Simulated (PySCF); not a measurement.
# Partial charges of 1,1-difluoro-2-chlorocyclopropane

1,1-difluoro-2-chlorocyclopropane, C3H3ClF2.
Geometry (PBE0-D3(BJ)/def2-SVP, Å), atoms numbered from 1 in this order:
```xyz
9
C3H3ClF2 angstrom
F      1.9020   -0.4646    0.1083
C      0.6753   -0.0859    0.4772
F      0.6633    0.2636    1.7599
C     -0.5030   -0.7636   -0.1050
C     -0.1519    0.6679   -0.4966
Cl    -1.1511    1.9930    0.0443
H     -0.3478   -1.5431   -0.8553
H     -1.3629   -0.8924    0.5574
H      0.2762    0.8252   -1.4903
```

Density: PBE0/pcSseg-1 (PySCF); schemes: Mulliken, IAO, Hirshfeld and ESP-fitted. Geometry: PBE0-D3(BJ)/def2-SVP; no solvent, vibrations or thermal averaging.

Task: Do the Mulliken, IAO, Hirshfeld and ESP-fitted schemes agree on where the charge is highest?

Result: All schemes agree: Mulliken C2 (+0.553); IAO C2 (+0.569); Hirshfeld C2 (+0.161); ESP-fitted C2 (+0.457).

Task: For which atoms does the sign change between the 4 schemes (beyond +0.03 e in one, beyond −0.03 e in another)?

Result: For none.

Task: What partial charge does each atom carry?

Result: In e:

```
atom                 environment  Mulliken     IAO  Hirshfeld  ESP-fitted
  F1     fluorine of a CF2 group    -0.267  -0.279     -0.089      -0.193
  C2                  CF2 carbon    +0.553  +0.569     +0.161      +0.457
  F3     fluorine of a CF2 group    -0.254  -0.268     -0.083      -0.177
  C4  three-membered-ring carbon    -0.211  -0.328     -0.101      -0.382
  C5             sp3 C–Cl carbon    -0.277  -0.181     -0.036      -0.212
 Cl6              alkyl chlorine    -0.065  -0.047     -0.044      -0.075
  H7          methylene hydrogen    +0.164  +0.174     +0.067      +0.185
  H8          methylene hydrogen    +0.170  +0.180     +0.063      +0.195
  H9            methine hydrogen    +0.188  +0.179     +0.062      +0.201
```

Mean size of the charges over all atoms: IAO 0.245 e, Mulliken 0.239 e, ESP-fitted 0.231 e, Hirshfeld 0.078 e. Each set sums to the total charge, 0, to within 0.001 e. The Hirshfeld scheme divides the density at each point in proportion to the densities of the neutral, spherically averaged free atoms. The Mulliken scheme counts on each atom the diagonal of the density matrix times the overlap matrix over that atom's basis functions.

Task: Sum the charges by element, for elements with more than one atom.

Result: 
| element | atoms | Mulliken | IAO | Hirshfeld | ESP-fitted |
| --- | --- | --- | --- | --- | --- |
| F | 2 | -0.521 | -0.547 | -0.172 | -0.370 |
| C | 3 | +0.064 | +0.061 | +0.024 | -0.137 |
| H | 3 | +0.522 | +0.533 | +0.192 | +0.582 |

Task: How many electrons does the ESP-fitted scheme count on F1?

Result: Z − q = 9 − (-0.193) = 9.193.

Task: How closely do the schemes follow one another over all atoms?

Result: Correlation coefficient and root-mean-square difference: IAO with Hirshfeld 0.99, 0.197 e; Mulliken with IAO 0.98, 0.052 e; IAO with ESP-fitted 0.98, 0.061 e; Hirshfeld with ESP-fitted 0.97, 0.173 e; Mulliken with Hirshfeld 0.96, 0.189 e; Mulliken with ESP-fitted 0.96, 0.078 e.

Run time: the PBE0/pcSseg-1 NMR shielding run behind this (9 atoms in its input) needed 15 s (wall time) on one thread (processor not recorded).
